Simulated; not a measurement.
Nudged elastic band run: CH5NSi

Input:

```yaml
crystal:
  periodic: [false, false, false]
  atoms:
    - { symbol: C, position_ang: [-0.87475, 0.501347, -1.155631] }
    - { symbol: "N", position_ang: [-0.81986, -0.239025, -0.12142] }
    - { symbol: Si, position_ang: [0.614277, -0.444535, 0.897494] }
    - { symbol: H, position_ang: [-1.820712, 0.577193, -1.743351] }
    - { symbol: H, position_ang: [-0.023465, 1.115784, -1.553956] }
    - { symbol: H, position_ang: [0.252332, -0.000339, 2.285689] }
    - { symbol: H, position_ang: [1.815354, 0.340665, 0.412375] }
    - { symbol: H, position_ang: [0.948925, -1.90819, 0.9231] }
basis:
  gaussian: { orbitals: def2-SVP }
hamiltonian:
  xc: pbe
neb:
  order_check: false
  images: 9
  f_tol: 0.05
  max_iterations: 60
  final_atoms:
    - { symbol: C, position_ang: [-0.81664523, 0.55749425, -0.86829221] }
    - { symbol: "N", position_ang: [-0.40626541, -0.06027237, 0.21204223] }
    - { symbol: Si, position_ang: [1.20471498, -0.1099096, 1.15196323] }
    - { symbol: H, position_ang: [-1.88979289, 0.65927844, -1.09607799] }
    - { symbol: H, position_ang: [-0.06900817, 1.01079847, -1.53873503] }
    - { symbol: H, position_ang: [-1.17574619, -0.46144127, 0.7698353] }
    - { symbol: H, position_ang: [2.1183587, -0.0325791, -0.07348199] }
    - { symbol: H, position_ang: [1.12648522, -1.62046882, 1.38704647] }
  initial_path:
    images:
      - { positions_ang: [[-0.87475, 0.501347, -1.155631], [-0.81986, -0.239025, -0.12142], [0.614277, -0.444535, 0.897494], [-1.820712, 0.577193, -1.743351], [-0.023465, 1.115784, -1.553956], [0.252332, -0.000339, 2.285689], [1.815354, 0.340665, 0.412375], [0.948925, -1.90819, 0.9231]] }
      - { positions_ang: [[-0.86174948, 0.50559871, -1.09879498], [-0.77670158, -0.2800583, -0.12371022], [0.65420695, -0.42249139, 0.88105432], [-1.79413778, 0.5728729, -1.7008857], [-0.06534973, 1.18689703, -1.43886803], [0.11259702, -0.02086597, 2.05504642], [1.8567021, 0.24028241, 0.3098901], [0.96653351, -1.8393354, 1.06056809]] }
      - { positions_ang: [[-0.84874896, 0.50985043, -1.04195896], [-0.73354317, -0.3210916, -0.12600045], [0.69413689, -0.40044777, 0.86461464], [-1.76756356, 0.56855281, -1.6584204], [-0.10723445, 1.25801006, -1.32378006], [-0.02713797, -0.04139295, 1.82440384], [1.89805019, 0.13989982, 0.2074052], [0.98414202, -1.77048079, 1.19803619]] }
      - { positions_ang: [[-0.83574844, 0.51410214, -0.98512294], [-0.69038475, -0.36212491, -0.12829067], [0.73406684, -0.37840416, 0.84817496], [-1.74098935, 0.56423271, -1.6159551], [-0.14911918, 1.3291231, -1.20869209], [-0.16687295, -0.06191992, 1.59376127], [1.93939829, 0.03951723, 0.10492029], [1.00175054, -1.70162619, 1.33550428]] }
      - { positions_ang: [[-0.82274792, 0.51835386, -0.92828692], [-0.64722634, -0.40315821, -0.1305809], [0.77399679, -0.35636054, 0.83173528], [-1.71441513, 0.55991261, -1.5734898], [-0.1910039, 1.40023613, -1.09360412], [-0.30660793, -0.0824469, 1.36311869], [1.98074638, -0.06086536, 0.00243539], [1.01935905, -1.63277159, 1.47297237]] }
      - { positions_ang: [[-0.8097474, 0.52260557, -0.8714509], [-0.60406792, -0.44419151, -0.13287112], [0.81392673, -0.33431693, 0.81529561], [-1.68784091, 0.55559252, -1.5310245], [-0.23288863, 1.47134916, -0.97851615], [-0.44634291, -0.10297387, 1.13247611], [2.02209448, -0.16124796, -0.10004951], [1.03696756, -1.56391698, 1.61044046]] }
      - { positions_ang: [[-0.81112696, 0.52958331, -0.87081916], [-0.56450742, -0.36740768, -0.06388845], [0.89208438, -0.28943546, 0.88262913], [-1.72823131, 0.5763297, -1.4440352], [-0.20011254, 1.37923902, -1.09055993], [-0.59222357, -0.17466735, 1.05994795], [2.04134732, -0.13551418, -0.09473601], [1.05487109, -1.57522735, 1.56576167]] }
      - { positions_ang: [[-0.81250653, 0.53656104, -0.87018742], [-0.52494691, -0.29062385, 0.00509422], [0.97024203, -0.244554, 0.94996265], [-1.7686217, 0.59706688, -1.3570459], [-0.16733645, 1.28712889, -1.20260371], [-0.73810423, -0.24636083, 0.98741979], [2.06060017, -0.10978041, -0.0894225], [1.07277462, -1.58653772, 1.52108287]] }
      - { positions_ang: [[-0.8138861, 0.54353878, -0.86955569], [-0.48538641, -0.21384002, 0.07407689], [1.04839968, -0.19967253, 1.01729618], [-1.8090121, 0.61780407, -1.27005659], [-0.13456036, 1.19501875, -1.31464748], [-0.88398488, -0.31805431, 0.91489162], [2.07985301, -0.08404664, -0.084109], [1.09067816, -1.59784809, 1.47640407]] }
      - { positions_ang: [[-0.81526566, 0.55051651, -0.86892395], [-0.44582591, -0.1370562, 0.14305956], [1.12655733, -0.15479107, 1.0846297], [-1.8494025, 0.63854125, -1.18306729], [-0.10178426, 1.10290861, -1.42669126], [-1.02986554, -0.38974779, 0.84236346], [2.09910585, -0.05831287, -0.07879549], [1.10858169, -1.60915845, 1.43172527]] }
      - { positions_ang: [[-0.81664523, 0.55749425, -0.86829221], [-0.40626541, -0.06027237, 0.21204223], [1.20471498, -0.1099096, 1.15196323], [-1.88979289, 0.65927844, -1.09607799], [-0.06900817, 1.01079847, -1.53873503], [-1.17574619, -0.46144127, 0.7698353], [2.1183587, -0.0325791, -0.07348199], [1.12648522, -1.62046882, 1.38704647]] }
```

Launched with:

```bash
$ dft run input.yaml --threads 1 --pin off --max-ram 2048MiB --backend cpu --events-out ev --progress --plain --runs-dir out
```

Output, in part (warnings, iteration lines, the closing report on the highest movable image, with atoms numbered from 0):

```
NEB end point (image 0): max|allowed force component| = 1.679e-2 eV/Å (the criterion of neb.relax_end_points is 1.000e-2)
NEB end point (image 10): max|allowed force component| = 2.030e-2 eV/Å (the criterion of neb.relax_end_points is 1.000e-2)
NEB iter   1: max|band force component| = 7.037e0 eV/Å  barrier→ = 4.0569 eV  barrier← = 3.2489 eV  Δτ_max = 0.1931 Å  (291 SCF iters)
NEB iter   2: max|band force component| = 2.815e0 eV/Å  barrier→ = 3.1575 eV  barrier← = 2.3494 eV  Δτ_max = 0.2000 Å  (290 SCF iters)
NEB iter   3: max|band force component| = 1.818e0 eV/Å  barrier→ = 2.7717 eV  barrier← = 1.9636 eV  Δτ_max = 0.2000 Å  (286 SCF iters)
NEB iter   4: max|band force component| = 2.436e0 eV/Å  barrier→ = 2.6255 eV  barrier← = 1.8175 eV  Δτ_max = 0.1004 Å  (265 SCF iters)
NEB iter   5: max|band force component| = 1.443e0 eV/Å  barrier→ = 2.4946 eV  barrier← = 1.6865 eV  Δτ_max = 0.1002 Å  (252 SCF iters)
NEB iter   6: max|band force component| = 1.307e0 eV/Å  barrier→ = 2.3688 eV  barrier← = 1.5607 eV  Δτ_max = 0.1926 Å  (256 SCF iters)
NEB iter   7: max|band force component| = 6.431e-1 eV/Å  barrier→ = 2.2540 eV  barrier← = 1.4460 eV  Δτ_max = 0.1979 Å  (262 SCF iters)
NEB iter   8: max|band force component| = 1.401e0 eV/Å  barrier→ = 2.2381 eV  barrier← = 1.4300 eV  Δτ_max = 0.0997 Å  (283 SCF iters)
NEB iter   9: max|band force component| = 1.187e0 eV/Å  barrier→ = 2.3207 eV  barrier← = 1.5127 eV  Δτ_max = 0.0744 Å  (258 SCF iters)
NEB iter  10: max|band force component| = 3.995e-1 eV/Å  barrier→ = 2.2901 eV  barrier← = 1.4821 eV  CI = image 6  Δτ_max = 0.0522 Å  (262 SCF iters)
NEB iter  11: max|band force component| = 2.235e-1 eV/Å  barrier→ = 2.2864 eV  barrier← = 1.4783 eV  CI = image 6  Δτ_max = 0.0862 Å  (263 SCF iters)
NEB iter  12: max|band force component| = 5.209e-1 eV/Å  barrier→ = 2.2819 eV  barrier← = 1.4738 eV  CI = image 6  Δτ_max = 0.0434 Å  (264 SCF iters)
NEB iter  13: max|band force component| = 1.764e-1 eV/Å  barrier→ = 2.2781 eV  barrier← = 1.4701 eV  CI = image 6  Δτ_max = 0.0430 Å  (264 SCF iters)
NEB iter  14: max|band force component| = 9.471e-2 eV/Å  barrier→ = 2.2762 eV  barrier← = 1.4682 eV  CI = image 6  Δτ_max = 0.0160 Å  (262 SCF iters)
NEB iter  15: max|band force component| = 4.597e-2 eV/Å  barrier→ = 2.2759 eV  barrier← = 1.4678 eV  CI = image 6  Δτ_max = 0.0000 Å  (519 SCF iters)
Total energy: -10471.13708525 eV, -384.8071902913 hartree
Atom 0 at    -0.905687     0.540514    -1.029380 Å, force    -0.004602    -0.013306     0.020886 eV/Å
Atom 1 at    -0.443634    -0.203832    -0.076361 Å, force     0.020065     0.013203     0.002335 eV/Å
Atom 2 at     0.977856    -0.374948     0.992206 Å, force    -0.012344    -0.000795    -0.021205 eV/Å
Atom 3 at    -1.997845     0.624003    -1.194877 Å, force    -0.000604    -0.003628    -0.007385 eV/Å
Atom 4 at    -0.241195     1.128435    -1.698436 Å, force     0.005629     0.001694    -0.002189 eV/Å
Atom 5 at    -0.646713     0.002042     1.235264 Å, force    -0.014814     0.010917     0.008545 eV/Å
Atom 6 at     2.323820     0.078086     0.436709 Å, force    -0.002930    -0.008406     0.005210 eV/Å
Atom 7 at     1.025498    -1.851401     1.279174 Å, force     0.009600     0.000321    -0.006198 eV/Å
Dipole moment:    -0.073920     0.159910    -0.127343 e Å
```

The run converged. A vibrational analysis at the climbing image gives one clearly imaginary mode, 1371i cm⁻¹: a first-order saddle point. The orbitals stay closed-shell, which can raise the energy where a bond breaks towards radicals; this wasn't checked here.

Final band (atoms are numbered from 1 in the order of the input):

```csv
image,path coordinate (Å),energy (eV),Si3–H6 (Å),N2–H6 (Å)
0,0.00,0.00,1.50,2.65
1,0.35,0.02,1.50,2.60
2,0.71,0.10,1.50,2.49
3,1.06,0.32,1.50,2.30
4,1.42,0.84,1.51,2.03
5,1.77,1.71,1.56,1.69
6,2.12,2.28,1.69,1.34
7,2.47,1.77,1.91,1.10
8,2.82,1.14,2.17,1.04
9,3.17,0.86,2.35,1.03
10,3.52,0.81,2.44,1.03
```

Run time: 3.4 min on 1 thread of Arm Neoverse V2 (shared host), peak memory 0.12 GiB.
